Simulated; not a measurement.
Born–Oppenheimer molecular dynamics of C$_{2}$H$_{4}$F$_{2}$S (9 atoms, charge 0, multiplicity 1). It starts from a relaxed structure.

These are results of RKS B3LYP/6-31G, not measurements.

- ensemble: NVE (velocity Verlet)
- time step: 0.5 fs
- steps asked: 150
- starting velocities drawn for: 700 K
- seed: 181040

Frames 2.5 fs apart, positions in Å, forces in eV/Å.

Velocities at 10.0 fs (Å/ps):

```
C 5.62 1.55 -1.64
C -0.94 -0.37 0.44
F 0.59 0.72 5.25
F 0.40 -0.57 -3.75
S -0.30 -1.85 -0.61
H 6.67 -4.43 -7.66
H -30.65 38.25 -17.28
H -39.64 10.06 33.52
H -1.19 -1.71 -3.06
```

```xyz
9
Properties=species:S:1:pos:R:3:forces:R:3 time_fs=10.0 energy_less_start_eV=0.267 T=405
C -0.522 -0.778 -0.263 1.20 -0.64 -0.96
C 0.639 0.193 -0.156 -2.13 0.84 0.22
F 1.493 -0.189 0.866 0.98 -0.31 -0.23
F 1.228 0.350 -1.400 0.95 -0.34 -0.17
S -0.008 1.965 0.281 0.18 -0.49 0.60
H -0.823 -1.131 0.714 -0.27 0.07 0.25
H -0.180 -1.662 -0.869 -0.37 0.62 0.48
H -1.306 -0.245 -0.787 -0.45 -0.31 -0.07
H -0.341 1.444 1.530 -0.10 0.56 -0.11
9
Properties=species:S:1:pos:R:3:forces:R:3 time_fs=12.5 energy_less_start_eV=0.298 T=372
C -0.508 -0.774 -0.269 -1.62 1.58 0.20
C 0.632 0.194 -0.155 -1.47 1.02 0.02
F 1.496 -0.188 0.878 0.67 -0.21 -0.57
F 1.230 0.348 -1.409 0.78 -0.33 0.23
S -0.009 1.960 0.280 0.27 -0.31 0.36
H -0.812 -1.143 0.705 0.07 -0.14 0.24
H -0.259 -1.567 -0.910 0.48 -1.39 -0.87
H -1.403 -0.235 -0.700 0.97 -0.66 0.28
H -0.347 1.456 1.521 -0.15 0.44 0.11
9
Properties=species:S:1:pos:R:3:forces:R:3 time_fs=15.0 energy_less_start_eV=0.305 T=364
C -0.500 -0.764 -0.274 -2.30 0.18 0.48
C 0.618 0.201 -0.153 -0.47 0.97 -0.12
F 1.501 -0.187 0.889 0.22 -0.06 -0.94
F 1.235 0.345 -1.418 0.50 -0.26 0.67
S -0.009 1.954 0.280 0.33 0.00 0.03
H -0.796 -1.162 0.708 0.49 -0.22 -0.17
H -0.315 -1.540 -0.992 0.43 -0.68 -0.19
H -1.449 -0.259 -0.601 0.98 -0.19 -0.11
H -0.363 1.494 1.518 -0.18 0.24 0.35
9
Properties=species:S:1:pos:R:3:forces:R:3 time_fs=17.5 energy_less_start_eV=0.373 T=289
C -0.503 -0.753 -0.278 -1.02 -2.32 -0.20
C 0.601 0.212 -0.152 0.46 0.64 -0.18
F 1.506 -0.187 0.897 -0.21 0.09 -1.26
F 1.241 0.342 -1.425 0.20 -0.12 1.06
S -0.008 1.949 0.280 0.25 0.32 0.02
H -0.752 -1.194 0.702 0.61 -0.32 -0.24
H -0.345 -1.550 -1.081 0.20 0.89 1.31
H -1.444 -0.292 -0.509 -0.39 0.70 -0.71
H -0.388 1.547 1.535 -0.09 0.12 0.21
9
Properties=species:S:1:pos:R:3:forces:R:3 time_fs=20.0 energy_less_start_eV=0.351 T=313
C -0.512 -0.752 -0.282 -0.46 -2.08 -0.06
C 0.586 0.226 -0.152 0.98 0.05 -0.17
F 1.512 -0.186 0.901 -0.53 0.22 -1.45
F 1.248 0.337 -1.428 -0.05 0.03 1.31
S -0.007 1.944 0.279 0.09 0.67 0.25
H -0.674 -1.245 0.683 0.33 -0.32 -0.08
H -0.363 -1.516 -1.102 0.21 0.73 1.01
H -1.456 -0.287 -0.456 -0.66 0.66 -0.62
H -0.418 1.607 1.562 0.09 0.03 -0.20
9
Properties=species:S:1:pos:R:3:forces:R:3 time_fs=22.5 energy_less_start_eV=0.346 T=319
C -0.524 -0.761 -0.285 -1.22 0.52 1.45
C 0.576 0.241 -0.153 1.07 -0.63 -0.08
F 1.515 -0.185 0.900 -0.69 0.30 -1.50
F 1.255 0.333 -1.427 -0.22 0.17 1.40
S -0.006 1.940 0.280 0.00 1.09 0.30
H -0.578 -1.313 0.659 -0.16 -0.06 -0.05
H -0.366 -1.447 -1.071 0.43 -0.87 -1.05
H -1.499 -0.249 -0.438 0.61 -0.39 -0.06
H -0.443 1.669 1.578 0.20 -0.13 -0.41
9
Properties=species:S:1:pos:R:3:forces:R:3 time_fs=25.0 energy_less_start_eV=0.398 T=261
C -0.541 -0.769 -0.282 -0.37 0.73 1.30
C 0.571 0.252 -0.154 0.90 -1.23 0.07
F 1.516 -0.182 0.894 -0.73 0.33 -1.45
F 1.262 0.330 -1.422 -0.32 0.27 1.38
S -0.005 1.938 0.280 0.03 1.51 -0.03
H -0.491 -1.385 0.631 -0.60 0.26 -0.14
H -0.346 -1.419 -1.093 0.20 -0.71 -1.13
H -1.513 -0.231 -0.425 0.71 -0.83 0.20
H -0.456 1.722 1.572 0.17 -0.34 -0.20
9
Properties=species:S:1:pos:R:3:forces:R:3 time_fs=27.5 energy_less_start_eV=0.436 T=220
C -0.559 -0.773 -0.274 2.17 -1.19 -0.77
C 0.571 0.257 -0.154 0.56 -1.57 0.22
F 1.515 -0.179 0.884 -0.67 0.29 -1.29
F 1.267 0.327 -1.412 -0.33 0.33 1.24
S -0.003 1.939 0.281 0.14 1.75 -0.54
H -0.439 -1.441 0.595 -0.79 0.34 -0.06
H -0.317 -1.427 -1.172 -0.48 0.80 0.86
H -1.491 -0.256 -0.401 -0.64 -0.24 0.12
H -0.461 1.756 1.555 0.04 -0.49 0.21
9
Properties=species:S:1:pos:R:3:forces:R:3 time_fs=30.0 energy_less_start_eV=0.425 T=233
C -0.567 -0.783 -0.269 2.87 -1.16 -1.53
C 0.574 0.255 -0.154 0.06 -1.51 0.38
F 1.512 -0.174 0.870 -0.49 0.17 -1.01
F 1.271 0.325 -1.399 -0.28 0.31 0.97
S -0.002 1.944 0.281 0.16 1.68 -0.67
H -0.431 -1.480 0.557 -0.64 0.08 0.31
H -0.313 -1.395 -1.209 -0.64 0.83 1.16
H -1.503 -0.298 -0.370 -1.04 0.12 0.08
H -0.462 1.760 1.549 -0.01 -0.51 0.32
9
Properties=species:S:1:pos:R:3:forces:R:3 time_fs=32.5 energy_less_start_eV=0.283 T=388
C -0.562 -0.798 -0.270 0.59 0.72 -0.18
C 0.576 0.245 -0.151 -0.47 -1.05 0.49
F 1.507 -0.170 0.853 -0.19 -0.02 -0.57
F 1.274 0.325 -1.382 -0.20 0.23 0.57
S 0.000 1.951 0.279 0.03 1.30 -0.27
H -0.461 -1.513 0.536 -0.28 -0.08 0.41
H -0.345 -1.321 -1.186 -0.17 -0.45 -0.57
H -1.566 -0.337 -0.333 0.60 -0.28 0.16
H -0.463 1.736 1.559 0.09 -0.36 -0.05
9
Properties=species:S:1:pos:R:3:forces:R:3 time_fs=35.0 energy_less_start_eV=0.294 T=377
C -0.553 -0.810 -0.272 -0.76 1.01 1.29
C 0.577 0.230 -0.147 -0.86 -0.42 0.37
F 1.502 -0.165 0.834 0.18 -0.26 0.01
F 1.277 0.325 -1.364 -0.12 0.12 0.14
S 0.002 1.961 0.278 -0.12 0.76 0.18
H -0.507 -1.549 0.536 0.16 0.14 -0.09
H -0.388 -1.271 -1.196 0.14 -1.15 -1.56
H -1.599 -0.389 -0.288 1.21 -0.07 0.05
H -0.459 1.690 1.567 0.17 -0.13 -0.39
9
Properties=species:S:1:pos:R:3:forces:R:3 time_fs=37.5 energy_less_start_eV=0.274 T=398
C -0.548 -0.817 -0.270 -0.04 -0.84 -0.61
C 0.573 0.213 -0.140 -1.01 0.20 -0.09
F 1.497 -0.161 0.815 0.56 -0.52 0.67
F 1.280 0.325 -1.345 -0.06 0.04 -0.26
S 0.004 1.972 0.276 -0.16 0.23 0.28
H -0.544 -1.577 0.533 0.59 0.17 -0.38
H -0.425 -1.279 -1.279 -0.04 -0.07 0.81
H -1.568 -0.443 -0.240 0.07 0.71 -0.12
H -0.445 1.636 1.554 0.10 0.09 -0.32
```

Of the whole run (75 fs, mean temperature of the second half 271 K): The conserved energy stayed within 0.25 meV per atom of its start (net change 0.078 meV per atom), so the integration is sound. A run of 0.075 ps of so small a system gives no equilibrium averages. Limits of this set-up: no polarisation functions.

Time of the run: 2.8 min on 1 CPU thread of a shared host.
